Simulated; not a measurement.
Nudged elastic band run: H9NSi2

The input (input.yaml):

```yaml
crystal:
  periodic: [false, false, false]
  atoms:
    - { symbol: Si, position_ang: [0.673674, 0.038553, -0.448823] }
    - { symbol: H, position_ang: [1.003222, -0.565361, 0.855465] }
    - { symbol: H, position_ang: [1.898396, 0.07457, -1.275792] }
    - { symbol: H, position_ang: [0.179579, 1.413887, -0.26406] }
    - { symbol: H, position_ang: [-0.338484, -0.782512, -1.139402] }
    - { symbol: "N", position_ang: [-2.367414, -0.258901, 1.625293] }
    - { symbol: H, position_ang: [-2.889716, -0.70957, 0.901999] }
    - { symbol: Si, position_ang: [-2.973455, 1.197769, 2.336875] }
    - { symbol: H, position_ang: [-4.140864, 1.022911, 3.233976] }
    - { symbol: H, position_ang: [-1.893075, 1.804009, 3.137574] }
    - { symbol: H, position_ang: [-3.38307, 2.102, 1.245716] }
    - { symbol: H, position_ang: [-1.908594, -0.937256, 2.19858] }
basis:
  gaussian: { orbitals: "6-31G*" }
hamiltonian:
  xc: hf
neb:
  order_check: false
  images: 9
  f_tol: 0.03
  max_iterations: 60
  final_atoms:
    - { symbol: Si, position_ang: [-0.43789843, 0.63917744, -0.39061115] }
    - { symbol: H, position_ang: [-0.37214934, -2.7538208, 2.77408797] }
    - { symbol: H, position_ang: [0.65627713, 1.17722127, 0.43689783] }
    - { symbol: H, position_ang: [-0.63736264, 1.56595811, -1.5256021] }
    - { symbol: H, position_ang: [-0.0563426, -0.673597, -0.94686224] }
    - { symbol: "N", position_ang: [-1.85247943, 0.43026365, 0.59071399] }
    - { symbol: H, position_ang: [-2.45666356, -0.31183348, 0.293281] }
    - { symbol: Si, position_ang: [-2.46139212, 1.40087422, 1.89074376] }
    - { symbol: H, position_ang: [-2.82858521, 0.56159921, 3.04896585] }
    - { symbol: H, position_ang: [-1.40000673, 2.34660355, 2.27831915] }
    - { symbol: H, position_ang: [-3.66493779, 2.17121379, 1.51137018] }
    - { symbol: H, position_ang: [-0.62826028, -2.15356098, 2.44609676] }
  initial_path:
    images:
      - { positions_ang: [[0.673674, 0.038553, -0.448823], [1.003222, -0.565361, 0.855465], [1.898396, 0.07457, -1.275792], [0.179579, 1.413887, -0.26406], [-0.338484, -0.782512, -1.139402], [-2.367414, -0.258901, 1.625293], [-2.889716, -0.70957, 0.901999], [-2.973455, 1.197769, 2.336875], [-4.140864, 1.022911, 3.233976], [-1.893075, 1.804009, 3.137574], [-3.38307, 2.102, 1.245716], [-1.908594, -0.937256, 2.19858]] }
      - { positions_ang: [[0.54115242, 0.02969584, -0.35573097], [0.79308811, -0.47722134, 1.04872751], [1.79889132, 0.04953674, -1.106389], [0.0245596, 1.38141879, -0.29278791], [-0.41550831, -0.85048673, -1.02517274], [-2.29760786, -0.19460513, 1.42536498], [-2.86256857, -0.66168301, 0.73741963], [-2.87830922, 1.16539755, 2.28686696], [-3.96088711, 0.85600672, 3.19012278], [-1.77439498, 1.75232634, 3.05954496], [-3.37399879, 2.11277235, 1.33104392], [-1.73421759, -0.76305911, 2.10839087]] }
      - { positions_ang: [[0.40863083, 0.02083868, -0.26263893], [0.58295421, -0.38908168, 1.24199002], [1.69938664, 0.02450348, -0.936986], [-0.13045981, 1.34895057, -0.32151582], [-0.49253263, -0.91846146, -0.91094347], [-2.22780173, -0.13030926, 1.22543697], [-2.83542114, -0.61379602, 0.57284026], [-2.78316345, 1.13302609, 2.23685892], [-3.78091021, 0.68910244, 3.14626956], [-1.65571496, 1.70064369, 2.98151592], [-3.36492759, 2.1235447, 1.41637184], [-1.55984118, -0.58886222, 2.01820173]] }
      - { positions_ang: [[0.27610925, 0.01198153, -0.1695469], [0.37282032, -0.30094203, 1.43525253], [1.59988196, -0.00052979, -0.767583], [-0.28547921, 1.31648236, -0.35024373], [-0.56955694, -0.98643619, -0.79671421], [-2.15799559, -0.06601339, 1.02550895], [-2.80827371, -0.56590903, 0.40826089], [-2.68801767, 1.10065464, 2.18685087], [-3.60093332, 0.52219816, 3.10241634], [-1.53703495, 1.64896103, 2.90348687], [-3.35585638, 2.13431705, 1.50169977], [-1.38546476, -0.41466533, 1.9280126]] }
      - { positions_ang: [[0.14358767, 0.00312437, -0.07645487], [0.16268642, -0.21280237, 1.62851505], [1.50037729, -0.02556305, -0.59818], [-0.44049862, 1.28401414, -0.37897163], [-0.64658125, -1.05441092, -0.68248494], [-2.08818946, -0.00171752, 0.82558093], [-2.78112628, -0.51802204, 0.24368152], [-2.59287189, 1.06828319, 2.13684283], [-3.42095643, 0.35529387, 3.05856313], [-1.41835493, 1.59727837, 2.82545783], [-3.34678517, 2.1450894, 1.58702769], [-1.21108835, -0.24046845, 1.83782347]] }
      - { positions_ang: [[0.01106609, -0.00573279, 0.01663716], [-0.04744747, -0.12466271, 1.82177756], [1.40087261, -0.05059631, -0.428777], [-0.59551802, 1.25154593, -0.40769954], [-0.72360557, -1.12238565, -0.56825568], [-2.01838332, 0.06257835, 0.62565292], [-2.75397885, -0.47013505, 0.07910215], [-2.49772611, 1.03591173, 2.08683479], [-3.24097953, 0.18838959, 3.01470991], [-1.29967491, 1.54559572, 2.74742879], [-3.33771397, 2.15586175, 1.67235561], [-1.03671194, -0.06627156, 1.74763433]] }
      - { positions_ang: [[-0.07872682, 0.12324926, -0.0648125], [-0.11238784, -0.65049433, 2.01223964], [1.25195351, 0.19496721, -0.25564203], [-0.60388695, 1.31442836, -0.63128006], [-0.59015297, -1.03262792, -0.64397699], [-1.98520254, 0.13611541, 0.61866513], [-2.6945158, -0.43847474, 0.12193792], [-2.49045932, 1.10890423, 2.04761658], [-3.15850067, 0.26303152, 3.02156109], [-1.31974127, 1.70579729, 2.65360686], [-3.40315873, 2.15893216, 1.64015852], [-0.95502161, -0.48372944, 1.88732682]] }
      - { positions_ang: [[-0.16851972, 0.2522313, -0.14626216], [-0.17732822, -1.17632595, 2.20270172], [1.10303442, 0.44053072, -0.08250706], [-0.61225587, 1.3773108, -0.85486057], [-0.45670038, -0.94287019, -0.7196983], [-1.95202176, 0.20965247, 0.61167735], [-2.63505274, -0.40681442, 0.16477369], [-2.48319252, 1.18189673, 2.00839838], [-3.0760218, 0.33767344, 3.02841228], [-1.33980764, 1.86599885, 2.55978493], [-3.4686035, 2.16200257, 1.60796144], [-0.87333127, -0.90118733, 2.0270193]] }
      - { positions_ang: [[-0.25831262, 0.38121335, -0.22771182], [-0.24226859, -1.70215756, 2.3931638], [0.95411532, 0.68609424, 0.0906279], [-0.62062479, 1.44019324, -1.07844108], [-0.32324779, -0.85311246, -0.79541961], [-1.91884098, 0.28318953, 0.60468956], [-2.57558968, -0.37515411, 0.20760946], [-2.47592572, 1.25488923, 1.96918017], [-2.99354294, 0.41231536, 3.03526347], [-1.359874, 2.02620042, 2.465963], [-3.53404826, 2.16507298, 1.57576435], [-0.79164094, -1.31864521, 2.16671179]] }
      - { positions_ang: [[-0.34810553, 0.5101954, -0.30916148], [-0.30720897, -2.22798918, 2.58362589], [0.80519623, 0.93165776, 0.26376287], [-0.62899372, 1.50307568, -1.30202159], [-0.18979519, -0.76335473, -0.87114092], [-1.88566021, 0.35672659, 0.59770178], [-2.51612662, -0.34349379, 0.25044523], [-2.46865892, 1.32788172, 1.92996197], [-2.91106407, 0.48695728, 3.04211466], [-1.37994037, 2.18640199, 2.37214107], [-3.59949303, 2.16814339, 1.54356727], [-0.70995061, -1.7361031, 2.30640427]] }
      - { positions_ang: [[-0.43789843, 0.63917744, -0.39061115], [-0.37214934, -2.7538208, 2.77408797], [0.65627713, 1.17722127, 0.43689783], [-0.63736264, 1.56595811, -1.5256021], [-0.0563426, -0.673597, -0.94686224], [-1.85247943, 0.43026365, 0.59071399], [-2.45666356, -0.31183348, 0.293281], [-2.46139212, 1.40087422, 1.89074376], [-2.82858521, 0.56159921, 3.04896585], [-1.40000673, 2.34660355, 2.27831915], [-3.66493779, 2.17121379, 1.51137018], [-0.62826028, -2.15356098, 2.44609676]] }
```

Launched with:

```bash
$ dft run input.yaml --threads 1 --pin off --max-ram 2048MiB --backend cpu --events-out ev --progress --plain --runs-dir out
```

Output, in part (warnings, iteration lines, the closing report on the highest movable image, with atoms numbered from 0):

```
NEB end point (image 0): max|allowed force component| = 2.797e-2 eV/Å (the criterion of neb.relax_end_points is 1.000e-2)
NEB end point (image 10): max|allowed force component| = 1.308e-2 eV/Å (the criterion of neb.relax_end_points is 1.000e-2)
NEB iter   1: max|band force component| = 9.220e0 eV/Å  barrier→ = 6.5193 eV  barrier← = 6.6216 eV  Δτ_max = 0.2000 Å  (349 SCF iters)
NEB iter   2: max|band force component| = 4.016e0 eV/Å  barrier→ = 4.4634 eV  barrier← = 4.5657 eV  Δτ_max = 0.2000 Å  (264 SCF iters)
NEB iter   3: max|band force component| = 6.048e0 eV/Å  barrier→ = 3.7320 eV  barrier← = 3.8343 eV  Δτ_max = 0.1010 Å  (260 SCF iters)
NEB iter   4: max|band force component| = 1.715e0 eV/Å  barrier→ = 3.4974 eV  barrier← = 3.5997 eV  Δτ_max = 0.2000 Å  (261 SCF iters)
NEB iter   5: max|band force component| = 2.586e0 eV/Å  barrier→ = 2.8589 eV  barrier← = 2.9612 eV  Δτ_max = 0.1009 Å  (259 SCF iters)
NEB iter   6: max|band force component| = 1.795e0 eV/Å  barrier→ = 2.3975 eV  barrier← = 2.4998 eV  Δτ_max = 0.1000 Å  (257 SCF iters)
NEB iter   7: max|band force component| = 7.189e-1 eV/Å  barrier→ = 2.1708 eV  barrier← = 2.2731 eV  Δτ_max = 0.1984 Å  (247 SCF iters)
NEB iter   8: max|band force component| = 2.136e0 eV/Å  barrier→ = 2.0659 eV  barrier← = 2.1682 eV  CI = image 4  Δτ_max = 0.2000 Å  (242 SCF iters)
NEB iter   9: max|band force component| = 1.537e0 eV/Å  barrier→ = 2.4463 eV  barrier← = 2.5486 eV  CI = image 4  Δτ_max = 0.1896 Å  (248 SCF iters)
NEB iter  10: max|band force component| = 2.342e0 eV/Å  barrier→ = 2.8924 eV  barrier← = 2.9947 eV  CI = image 4  Δτ_max = 0.1003 Å  (241 SCF iters)
NEB iter  11: max|band force component| = 2.063e0 eV/Å  barrier→ = 2.9900 eV  barrier← = 3.0923 eV  CI = image 4  Δτ_max = 0.2000 Å  (240 SCF iters)
NEB iter  12: max|band force component| = 1.489e0 eV/Å  barrier→ = 2.9735 eV  barrier← = 3.0758 eV  CI = image 4  Δτ_max = 0.1996 Å  (246 SCF iters)
NEB iter  13: max|band force component| = 8.852e-1 eV/Å  barrier→ = 2.9392 eV  barrier← = 3.0415 eV  CI = image 4  Δτ_max = 0.1990 Å  (249 SCF iters)
NEB iter  14: max|band force component| = 9.113e-1 eV/Å  barrier→ = 2.9406 eV  barrier← = 3.0429 eV  CI = image 4  Δτ_max = 0.0997 Å  (250 SCF iters)
NEB iter  15: max|band force component| = 5.273e-1 eV/Å  barrier→ = 2.9118 eV  barrier← = 3.0141 eV  CI = image 4  Δτ_max = 0.1012 Å  (243 SCF iters)
NEB iter  16: max|band force component| = 4.056e-1 eV/Å  barrier→ = 2.9001 eV  barrier← = 3.0024 eV  CI = image 4  Δτ_max = 0.1023 Å  (239 SCF iters)
NEB iter  17: max|band force component| = 4.335e-1 eV/Å  barrier→ = 2.8909 eV  barrier← = 2.9932 eV  CI = image 4  Δτ_max = 0.0501 Å  (254 SCF iters)
NEB iter  18: max|band force component| = 3.293e-1 eV/Å  barrier→ = 2.8815 eV  barrier← = 2.9838 eV  CI = image 4  Δτ_max = 0.0499 Å  (246 SCF iters)
NEB iter  19: max|band force component| = 2.369e-1 eV/Å  barrier→ = 2.8739 eV  barrier← = 2.9762 eV  CI = image 4  Δτ_max = 0.0500 Å  (238 SCF iters)
NEB iter  20: max|band force component| = 1.257e-1 eV/Å  barrier→ = 2.8706 eV  barrier← = 2.9730 eV  CI = image 4  Δτ_max = 0.0500 Å  (238 SCF iters)
NEB iter  21: max|band force component| = 7.181e-2 eV/Å  barrier→ = 2.8696 eV  barrier← = 2.9719 eV  CI = image 4  Δτ_max = 0.0500 Å  (237 SCF iters)
NEB iter  22: max|band force component| = 1.490e-1 eV/Å  barrier→ = 2.8706 eV  barrier← = 2.9729 eV  CI = image 4  Δτ_max = 0.0250 Å  (222 SCF iters)
NEB iter  23: max|band force component| = 1.632e-1 eV/Å  barrier→ = 2.8696 eV  barrier← = 2.9719 eV  CI = image 4  Δτ_max = 0.0126 Å  (208 SCF iters)
NEB iter  24: max|band force component| = 4.405e-2 eV/Å  barrier→ = 2.8694 eV  barrier← = 2.9717 eV  CI = image 4  Δτ_max = 0.0252 Å  (202 SCF iters)
NEB iter  25: max|band force component| = 1.379e-1 eV/Å  barrier→ = 2.8695 eV  barrier← = 2.9718 eV  CI = image 4  Δτ_max = 0.0125 Å  (215 SCF iters)
NEB iter  26: max|band force component| = 5.311e-2 eV/Å  barrier→ = 2.8694 eV  barrier← = 2.9717 eV  CI = image 4  Δτ_max = 0.0251 Å  (200 SCF iters)
NEB iter  27: max|band force component| = 1.581e-1 eV/Å  barrier→ = 2.8694 eV  barrier← = 2.9717 eV  CI = image 4  Δτ_max = 0.0125 Å  (206 SCF iters)
NEB iter  28: max|band force component| = 3.641e-2 eV/Å  barrier→ = 2.8693 eV  barrier← = 2.9716 eV  CI = image 4  Δτ_max = 0.0250 Å  (202 SCF iters)
NEB iter  29: max|band force component| = 3.404e-2 eV/Å  barrier→ = 2.8693 eV  barrier← = 2.9716 eV  CI = image 4  Δτ_max = 0.0252 Å  (197 SCF iters)
NEB iter  30: max|band force component| = 2.176e-1 eV/Å  barrier→ = 2.8696 eV  barrier← = 2.9719 eV  CI = image 4  Δτ_max = 0.0125 Å  (206 SCF iters)
NEB iter  31: max|band force component| = 7.356e-2 eV/Å  barrier→ = 2.8692 eV  barrier← = 2.9715 eV  CI = image 4  Δτ_max = 0.0250 Å  (199 SCF iters)
NEB iter  32: max|band force component| = 3.124e-2 eV/Å  barrier→ = 2.8691 eV  barrier← = 2.9715 eV  CI = image 4  Δτ_max = 0.0504 Å  (200 SCF iters)
NEB iter  33: max|band force component| = 6.316e-1 eV/Å  barrier→ = 2.8691 eV  barrier← = 2.9714 eV  CI = image 4  Δτ_max = 0.0250 Å  (203 SCF iters)
NEB iter  34: max|band force component| = 1.524e-1 eV/Å  barrier→ = 2.8691 eV  barrier← = 2.9714 eV  CI = image 4  Δτ_max = 0.0261 Å  (205 SCF iters)
NEB iter  35: max|band force component| = 4.055e-2 eV/Å  barrier→ = 2.8691 eV  barrier← = 2.9714 eV  CI = image 4  Δτ_max = 0.0222 Å  (205 SCF iters)
NEB iter  36: max|band force component| = 2.053e-1 eV/Å  barrier→ = 2.8690 eV  barrier← = 2.9714 eV  CI = image 4  Δτ_max = 0.0111 Å  (201 SCF iters)
NEB iter  37: max|band force component| = 7.059e-2 eV/Å  barrier→ = 2.8690 eV  barrier← = 2.9713 eV  CI = image 4  Δτ_max = 0.0212 Å  (197 SCF iters)
NEB iter  38: max|band force component| = 3.426e-2 eV/Å  barrier→ = 2.8690 eV  barrier← = 2.9713 eV  CI = image 4  Δτ_max = 0.0222 Å  (196 SCF iters)
NEB iter  39: max|band force component| = 2.392e-1 eV/Å  barrier→ = 2.8690 eV  barrier← = 2.9713 eV  CI = image 4  Δτ_max = 0.0110 Å  (205 SCF iters)
NEB iter  40: max|band force component| = 6.255e-2 eV/Å  barrier→ = 2.8690 eV  barrier← = 2.9713 eV  CI = image 4  Δτ_max = 0.0220 Å  (197 SCF iters)
NEB iter  41: max|band force component| = 5.037e-2 eV/Å  barrier→ = 2.8690 eV  barrier← = 2.9713 eV  CI = image 4  Δτ_max = 0.0222 Å  (198 SCF iters)
NEB iter  42: max|band force component| = 2.866e-1 eV/Å  barrier→ = 2.8690 eV  barrier← = 2.9713 eV  CI = image 4  Δτ_max = 0.0110 Å  (203 SCF iters)
NEB iter  43: max|band force component| = 7.558e-2 eV/Å  barrier→ = 2.8689 eV  barrier← = 2.9712 eV  CI = image 4  Δτ_max = 0.0220 Å  (197 SCF iters)
NEB iter  44: max|band force component| = 4.508e-2 eV/Å  barrier→ = 2.8689 eV  barrier← = 2.9712 eV  CI = image 4  Δτ_max = 0.0220 Å  (198 SCF iters)
NEB iter  45: max|band force component| = 3.081e-2 eV/Å  barrier→ = 2.8689 eV  barrier← = 2.9712 eV  CI = image 4  Δτ_max = 0.0221 Å  (199 SCF iters)
NEB iter  46: max|band force component| = 1.285e-1 eV/Å  barrier→ = 2.8689 eV  barrier← = 2.9712 eV  CI = image 4  Δτ_max = 0.0110 Å  (205 SCF iters)
NEB iter  47: max|band force component| = 2.085e-2 eV/Å  barrier→ = 2.8689 eV  barrier← = 2.9712 eV  CI = image 4  Δτ_max = 0.0000 Å  (479 SCF iters)
Total energy: -17344.68683052 eV, -637.4054843706 hartree
Atom 0 at    -0.378634     0.151895    -0.122796 Å, force     0.001877     0.007959     0.014267 eV/Å
Atom 1 at     0.112459    -1.235289     1.391495 Å, force     0.001337    -0.005209    -0.014830 eV/Å
Atom 2 at     0.736214     0.914563     0.439009 Å, force     0.002059     0.001531    -0.003285 eV/Å
Atom 3 at    -1.071121     1.135992    -1.013729 Å, force    -0.000317     0.001003    -0.005210 eV/Å
Atom 4 at    -0.129050    -0.989360    -1.003199 Å, force     0.001876    -0.005548     0.004655 eV/Å
Atom 5 at    -1.802522    -0.081747     1.082032 Å, force     0.007064    -0.023071     0.000922 eV/Å
Atom 6 at    -2.550219    -0.599780     0.645572 Å, force    -0.002365     0.001839    -0.000461 eV/Å
Atom 7 at    -2.390068     1.233034     2.151070 Å, force     0.000084     0.002754     0.001944 eV/Å
Atom 8 at    -3.505603     0.697402     2.943396 Å, force    -0.000053    -0.000123    -0.000184 eV/Å
Atom 9 at    -1.260129     1.615913     3.002606 Å, force    -0.000273    -0.000423    -0.000039 eV/Å
Atom 10 at    -2.844895     2.370436     1.340380 Å, force     0.000512    -0.000835     0.000017 eV/Å
Atom 11 at    -1.056233    -0.812957     1.551567 Å, force    -0.011800     0.020121     0.002204 eV/Å
Dipole moment:    -0.792516     0.358367     0.042112 e Å
```

It converged. Neighbouring images differ by up to 2.2 eV, so the band resolves the path poorly. A vibrational analysis at the climbing image gives one clearly imaginary mode, 1467i cm⁻¹: a first-order saddle point. The orbitals stay closed-shell, which can raise the energy where a bond breaks towards radicals; this wasn't checked here.

Final band (atoms are numbered from 1 in the order of the input):

```
image  path coordinate (Å)  energy (eV)  Si1–H2 (Å)  N6–H12 (Å)  Si1–N6 (Å)
    0                 0.00         0.00        1.47        1.00        3.69
    1                 1.53         0.02        1.47        1.00        3.97
    2                 3.06         0.07        1.47        1.00        3.77
    3                 4.59         0.75        1.49        1.00        2.81
    4                 6.12         2.87        2.11        1.15        1.88
    5                 6.86         0.64        2.53        1.89        1.76
    6                 7.61         0.02        3.13        2.47        1.74
    7                 8.35        -0.08        3.72        3.00        1.73
    8                 9.10        -0.10        4.23        3.38        1.73
    9                 9.85        -0.10        4.49        3.46        1.73
   10                10.59        -0.10        4.64        3.41        1.73
```

The run took 3.9 min on 1 thread of AMD EPYC 9R45 96-Core Processor (Zen 5), on a shared host, peak memory 0.14 GiB.
